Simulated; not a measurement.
# B2 (SMILES B#B): levels of theory compared

Wanted: a comparison of 4 runs (UHF/6-31G, U-wB97X/3-21G, UPBE/3-21G, UCCSD/6-31G) of B2. 

The calculation is run with an electronic-structure code.

45 further runs of the same task are left out: 2 that didn't finish, 43 set aside as unsound or not needed.

## 1. The system as given

The species is B2 (2 atoms), meant as a triplet with charge 0. As SMILES, `B#B`. The B2–B1 distance was set to 2.810 Å, away from the relaxed value.

## 2. A single-point energy at UHF/6-31G (run 1)

File in.yaml:

```yaml
crystal:
  periodic: [false, false, false]
  atoms:
    - symbol: B
      position_ang: [0.000000, 0.000000, -1.405080]
    - symbol: B
      position_ang: [0.000000, 0.000000, 1.405120]
basis:
  gaussian: {orbitals: 6-31G}
hamiltonian: {xc: hf}
accuracy: high
magnetization: {spin_polarized: true, initial_magnetization: 2}
```

The run is started by

```sh
$ dft run in.yaml --threads 1 --pin off --max-ram 2610MiB --events-out events.jsonl --progress --plain --runs-dir runs
```

Output:

```text
Warning: RAYON_NUM_THREADS=1 ignored (pool sized by the plan → 1); use --threads N
Functional definition: HF
  name "HF"
  exchange = exact_x
  correlation = 0
412 factors; integrals over basis functions are off by at most 3.0e-9 eV
mean field evaluation 1: about -1333.5327 eV, gradient 3.4e0 eV
mean field evaluation 2: about -1333.5335 eV, gradient 3.4e0 eV
mean field evaluation 4: about -1333.8007 eV, gradient 9.0e-1 eV
mean field evaluation 8: about -1333.8451 eV, gradient 7.0e-5 eV
mean field evaluation 16: about -1333.8451 eV, gradient 8.5e-6 eV
mean field evaluation 32: about -1334.5840 eV, gradient 3.9e-4 eV
mean field evaluation 64: about -1334.5441 eV, gradient 1.1e-1 eV
mean field evaluation 96: about -1334.3534 eV, gradient 1.2e0 eV
mean field evaluation 128: about -1333.8622 eV, gradient 6.1e-1 eV
mean field evaluation 160: about -1334.3211 eV, gradient 1.4e0 eV
mean field evaluation 192: about -1334.2262 eV, gradient 1.8e0 eV
mean field evaluation 224: about -1333.7265 eV, gradient 1.7e0 eV
mean field evaluation 256: about -1332.8890 eV, gradient 9.1e-1 eV
mean field -1334.58403713 eV, -49.0450587508 hartree, gradient 2.3e-8 eV, S^2 2.040999; 12 other end points of the search recorded, 0 dependent functions left out
reference -1334.58403713 eV, -49.0450587508 hartree; 6, 4 occupied and 12, 14 virtual orbitals, 412 factors
Total energy: -1334.58403713 eV, -49.0450587508 hartree
```

Wall time 0.52 s (1 thread of Arm Neoverse N1, shared host).

## 3. The energy at U-wB97X/3-21G (run 2)

File run.yaml:

```yaml
basis:
  gaussian:
    orbitals: 3-21G.json
crystal:
  periodic: [false, false, false]
  atoms:
    - {symbol: B, position_ang: [0.000000, 0.000000, -1.405080]}
    - {symbol: B, position_ang: [0.000000, 0.000000, 1.405120]}
magnetization:
  spin_polarized: true
  initial_magnetization: 2
hamiltonian:
  xc: {name: wB97X}
accuracy: high
```

The basis set 3-21G is read from a file made from the Basis Set Exchange's data (not shown).

The run is started by

```sh
$ dft run run.yaml --threads 1 --pin off --max-ram 2610MiB --events-out events.jsonl --progress --plain --runs-dir runs
```

Output, shortened:

```text
Warning: RAYON_NUM_THREADS=1 ignored (pool sized by the plan → 1); use --threads N
Functional definition: wB97X
  name "wB97X"
[...]
      + exact_x_lr(omega)
[...]
      + integral(e_c_pw_opposite_spin*poly(b97_u_opposite, 1, cos1, cos2, cos3, cos4))
386 factors; integrals over basis functions are off by at most 2.3e-9 eV
179 factors; integrals over basis functions are off by at most 1.2e-9 eV
[...]
mean field -1334.25939473 eV, -49.0331283629 hartree, gradient 4.4e-8 eV, S^2 2.016921; 5 other end points of the search recorded, 0 dependent functions left out
reference -1334.25939373 eV, -49.0331283261 hartree; 6, 4 occupied and 12, 14 virtual orbitals, 386 factors
Total energy: -1334.25939373 eV, -49.0331283261 hartree
```

Wall time 23 s (1 thread of Arm Neoverse N1, shared host); peak memory 0.21 GiB.

## 4. The energy at UPBE/3-21G (run 3)

File job.yaml:

```yaml
crystal:
  periodic: [false, false, false]
  atoms:
    - {symbol: B, position_ang: [0.000000, 0.000000, -1.405080]}
    - {symbol: B, position_ang: [0.000000, 0.000000, 1.405120]}
basis:
  gaussian:
    orbitals: 3-21G.json
magnetization:
  spin_polarized: true
  initial_magnetization: 2
hamiltonian:
  xc: {name: PBE}
accuracy: high
```

The basis set 3-21G is read from a file made from the Basis Set Exchange's data (not shown).

The run is started by

```sh
$ dft run job.yaml --threads 1 --pin off --max-ram 2610MiB --events-out events.jsonl --progress --plain --runs-dir runs
```

Output:

```text
Warning: RAYON_NUM_THREADS=1 ignored (pool sized by the plan → 1); use --threads N
Functional definition: PBE
  name "PBE"
  parameter kappa = 0.804
  parameter beta = 0.06672455060314922
  exchange = pbe_x(kappa = kappa, mu = beta*pi^2/3)
  correlation = pbe_c(beta = beta)
386 factors; integrals over basis functions are off by at most 2.3e-9 eV
mean field evaluation 1: about -1332.7401 eV, gradient 1.6e0 eV
mean field evaluation 2: about -1332.7689 eV, gradient 5.4e-1 eV
mean field evaluation 4: about -1332.7721 eV, gradient 9.7e-2 eV
mean field evaluation 8: about -1332.7724 eV, gradient 3.3e-2 eV
mean field evaluation 16: about -1332.7724 eV, gradient 6.4e-8 eV
mean field evaluation 32: about -1332.1811 eV, gradient 2.5e-2 eV
mean field evaluation 64: about -1331.8909 eV, gradient 6.2e-1 eV
mean field -1332.77238029 eV, -48.9784815900 hartree, gradient 6.5e-9 eV, S^2 2.002329; 13 other end points of the search recorded, 0 dependent functions left out
reference -1332.77238275 eV, -48.9784816805 hartree; 6, 4 occupied and 12, 14 virtual orbitals, 386 factors
Total energy: -1332.77238275 eV, -48.9784816805 hartree
```

Wall time 3.6 s (1 thread of Arm Neoverse N1, shared host).

## 5. The energy at UCCSD/6-31G (run 4)

File run.yaml:

```yaml
crystal:
  periodic: [false, false, false]
  atoms:
    - {symbol: B, position_ang: [0.000000, 0.000000, -1.405080]}
    - {symbol: B, position_ang: [0.000000, 0.000000, 1.405120]}
basis:
  gaussian: {orbitals: 6-31G}
magnetization: {spin_polarized: true, initial_magnetization: 2}
correlation: {method: ccsd, frozen_orbitals: {B: 1}}
accuracy: high
scf: {omitted_lower_state_checks: [cluster_reference, increment]}
```

The run is started by

```sh
$ dft run run.yaml --threads 1 --pin off --max-ram 2610MiB --events-out events.jsonl --progress --plain --runs-dir runs
```

Output:

```text
Warning: RAYON_NUM_THREADS=1 ignored (pool sized by the plan → 1); use --threads N
[... 21 lines left out ...]
2 core orbitals not correlated: weight in the atoms' cores, before any rotation towards them, 1.000 or more for the frozen orbitals, at most 0.000 for the correlated occupied ones
[... 39 lines left out ...]
Total energy: -1337.11490089 eV, -49.1380662788 hartree
Checks for a lower state left out: cluster_reference, increment
```

Wall time 1 s (1 thread of Arm Neoverse N1, shared host).

## 6. The series

```
run          level  frozen core orbitals  energy (Eh)   ⟨S²⟩  wall time
  1      UHF/6-31G                     –   -49.045059  2.041     0.52 s
  2  U-wB97X/3-21G                     –   -49.033128  2.017       23 s
  3     UPBE/3-21G                     –   -48.978482  2.002      3.6 s
  4    UCCSD/6-31G                     2   -49.138066  2.041        1 s
```

## 7. Outcome

```
                                          quantity         value
                               run 4: total energy  -49.13807 Eh
run 4: correlation energy (2 core orbitals frozen)     -93.0 mEh
          run 4: ⟨S²⟩ of the reference determinant         2.041
                              run 4: T1 diagnostic         0.087
```

Totals of different functionals can't be ranked against each other. All runs together took 28 s, the longest 23 s.
